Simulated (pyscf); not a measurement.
# Hydrogen shift: O=SiH–OH (SMILES O=[SiH]O) → HO–Si:–OH (SMILES O[Si]O) [singlet]

Gas phase, singlet surface, charge 0. Bonds broken: Si2–H4. Bonds formed: O1–H4. PySCF, gas phase, ωB97X-D3(BJ)/def2-SVP geometries. Correlated levels are frozen-core, on RHF or UHF. ΔMP2 is the change of the MP2 total energy from the triple- to the quadruple-zeta basis.

Transition state (Å):

```xyz
5

O     -0.5977     0.9046     0.8897
Si    -1.4786    -0.0970     0.0572
O     -1.0788    -1.6343    -0.3495
H     -2.0100     1.3013     0.3558
H     -0.2204    -1.9761    -0.0581
```

One imaginary mode, 1504i cm⁻¹; descent along it reached the two sides named.

```csv
bond,change,reactant side (Å),saddle,product side
Si2–H4,breaks,1.473,1.525,2.273
O1–H4,forms,2.7,1.561,0.964
```

Electronic energies relative to the reactant's lowest minimum found (kcal/mol):

```
level                             barrier  reaction energy  reverse barrier
--------------------------------  -------  ---------------  ---------------
ωB97X-D3(BJ)/def2-TZVP               57.6             -6.8             64.5
PBE/def2-TZVP                        47.1             -6.6             53.7
r²SCAN/def2-TZVP                     52.1             -4.4             56.5
B3LYP-D3(BJ)/def2-TZVP               54.1             -7.2             61.3
PBE0-D3(BJ)/def2-TZVP                53.3             -8.2             61.5
M06-2X/def2-TZVP                     57.0            -10.5             67.5
ωB97M-D3(BJ)/def2-TZVP               55.1             -9.8             64.9
HF/def2-TZVP                         73.5             -9.9             83.4
MP2/def2-QZVPP                       54.4             -4.2             58.6
CCSD/def2-TZVPP                      59.0             -9.3             68.3
CCSD(T)/def2-TZVPP                   55.1             -8.2             63.3
CCSD(T)/def2-TZVPP + ΔMP2(QZVPP)     54.6             -8.1             62.7
```

With CCSD(T)/def2-TZVPP + ΔMP2(QZVPP) energies and thermal terms (ideal gas, 1 atm, RRHO with modes under 100 cm⁻¹ raised to 100, one conformer, R ln 2 for chiral ones without a mode under 150 cm⁻¹), in kcal/mol:

```
T (K)   ΔH‡   ΔG‡    ΔH    ΔG
-----  ----  ----  ----  ----
298    52.1  51.0  -6.9  -7.1
600    52.1  49.9  -6.6  -7.4
900    51.8  48.9  -6.6  -7.9
1200   51.4  48.0  -6.6  -8.3
```

The hydrogen shift from one oxygen to the other, which only gives O=SiH–OH back, lies lower (barrier +43.2 kcal/mol at ωB97M-D3(BJ), against +55.1 kcal/mol here). One saddle was located; it need not be the lowest between these sides. The CCSD(T) − MP2 part came from the unnamed code, without density fitting, on the same reference.
